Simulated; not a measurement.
**Molecular dynamics of CH5B**

Input file:

```yaml
crystal:
  periodic: [false, false, false]
  atoms:
    - { symbol: B, position_ang: [0.020545, 0.01537, -0.012231] }
    - { symbol: H, position_ang: [0.002467, -0.038401, 1.198255] }
    - { symbol: C, position_ang: [1.363947, 0.073452, -0.788938] }
    - { symbol: H, position_ang: [1.614273, -1.002636, -0.917974] }
    - { symbol: H, position_ang: [1.303574, 0.491988, -1.803893] }
    - { symbol: H, position_ang: [2.207293, 0.513036, -0.236975] }
    - { symbol: H, position_ang: [-1.0375, -0.052909, -0.599044] }
basis:
  gaussian: { orbitals: def2-SVP }
hamiltonian:
  xc: pbe0
  dispersion: d4
md:
  timestep: 1.0
  n_steps: 500
  ensemble: nvt_langevin
  temperature: 2000.0
  initial_velocities: maxwell_boltzmann
  seed: 268137
  friction: 0.02
```

Run as:

```bash
$ dft run input.yaml --threads 1 --pin off --max-ram 2048MiB --backend cpu --events-out ev --progress --plain --runs-dir out
```

It starts from a relaxed structure.

Output, in part (step lines, the closing report, with atoms numbered from 0):

```
md step     0: t =     0.00 fs  T =  1714.3 K  F+E_penalty+E_count = -1790.42916363 eV  E_kin = 1.551120 eV  (20 SCF iters)
[... lines left out ...]
Total energy: -1789.50655183 eV, -65.7631528085 hartree
Atom 0 at    -1.990275     0.271665    -2.560086 Å, force    -2.660148    -0.864698     2.091232 eV/Å
Atom 1 at    -1.003482     0.406166    -2.028834 Å, force     2.558960     0.425284     0.277420 eV/Å
Atom 2 at    -3.051263     1.034378    -1.675683 Å, force    -2.860219     0.055721    -3.183426 eV/Å
Atom 3 at    -4.236279     0.991294    -1.868816 Å, force     2.333024    -0.796391     0.807586 eV/Å
Atom 4 at    -2.799467     1.278110    -0.645491 Å, force     0.182103     0.548208    -0.004553 eV/Å
Atom 5 at    -2.991493     1.887303    -2.446030 Å, force     0.665870     0.361889     0.970131 eV/Å
Atom 6 at    -2.162677    -0.621433    -3.324559 Å, force    -0.219591     0.269988    -0.958391 eV/Å
Dipole moment:    -0.075680     0.177318    -0.022518 e Å
```

The steps, from the saved trajectory:

```json
{"time (fs)": "0", "T (K)": "1714", "potential energy less start (eV)": "0.000"}
{"time (fs)": "16", "T (K)": "1328", "potential energy less start (eV)": "0.610"}
{"time (fs)": "32", "T (K)": "1273", "potential energy less start (eV)": "1.665"}
{"time (fs)": "48", "T (K)": "932", "potential energy less start (eV)": "0.885"}
{"time (fs)": "64", "T (K)": "1243", "potential energy less start (eV)": "0.822"}
{"time (fs)": "80", "T (K)": "1411", "potential energy less start (eV)": "1.199"}
{"time (fs)": "96", "T (K)": "1246", "potential energy less start (eV)": "1.578"}
{"time (fs)": "112", "T (K)": "1361", "potential energy less start (eV)": "1.062"}
{"time (fs)": "128", "T (K)": "1898", "potential energy less start (eV)": "1.205"}
{"time (fs)": "144", "T (K)": "2145", "potential energy less start (eV)": "1.156"}
{"time (fs)": "160", "T (K)": "2650", "potential energy less start (eV)": "0.954"}
{"time (fs)": "176", "T (K)": "2180", "potential energy less start (eV)": "0.712"}
{"time (fs)": "192", "T (K)": "2103", "potential energy less start (eV)": "1.462"}
{"time (fs)": "208", "T (K)": "2056", "potential energy less start (eV)": "1.371"}
{"time (fs)": "224", "T (K)": "2278", "potential energy less start (eV)": "1.257"}
{"time (fs)": "240", "T (K)": "1862", "potential energy less start (eV)": "1.508"}
{"time (fs)": "256", "T (K)": "2051", "potential energy less start (eV)": "1.237"}
{"time (fs)": "272", "T (K)": "2538", "potential energy less start (eV)": "1.053"}
{"time (fs)": "288", "T (K)": "2044", "potential energy less start (eV)": "1.942"}
{"time (fs)": "304", "T (K)": "2062", "potential energy less start (eV)": "1.054"}
{"time (fs)": "320", "T (K)": "1345", "potential energy less start (eV)": "1.041"}
{"time (fs)": "336", "T (K)": "1363", "potential energy less start (eV)": "1.358"}
{"time (fs)": "352", "T (K)": "1892", "potential energy less start (eV)": "1.363"}
{"time (fs)": "368", "T (K)": "2371", "potential energy less start (eV)": "0.780"}
{"time (fs)": "384", "T (K)": "2353", "potential energy less start (eV)": "0.697"}
{"time (fs)": "400", "T (K)": "2159", "potential energy less start (eV)": "1.045"}
{"time (fs)": "416", "T (K)": "1566", "potential energy less start (eV)": "1.661"}
{"time (fs)": "432", "T (K)": "1409", "potential energy less start (eV)": "0.991"}
{"time (fs)": "448", "T (K)": "1758", "potential energy less start (eV)": "0.868"}
{"time (fs)": "464", "T (K)": "1123", "potential energy less start (eV)": "1.244"}
{"time (fs)": "480", "T (K)": "1959", "potential energy less start (eV)": "0.313"}
{"time (fs)": "496", "T (K)": "2181", "potential energy less start (eV)": "1.243"}
```

The run went to its last step. A run of 0.5 ps of so small a system gives no equilibrium averages.

The same pairs are bonded in the first frame and the last. Pairs count as bonded within 1.25 times the sum of covalent radii (0.12 Å more for H–H).

Last frame:

```xyz
7
Properties=species:S:1:pos:R:3
B -1.990 0.272 -2.560
H -1.004 0.406 -2.029
C -3.051 1.034 -1.676
H -4.236 0.991 -1.869
H -2.800 1.278 -0.645
H -2.991 1.887 -2.446
H -2.163 -0.621 -3.325
```

The run took 8 min on 1 thread of Arm Neoverse V1, with other jobs on the host, peak memory 0.09 GiB.
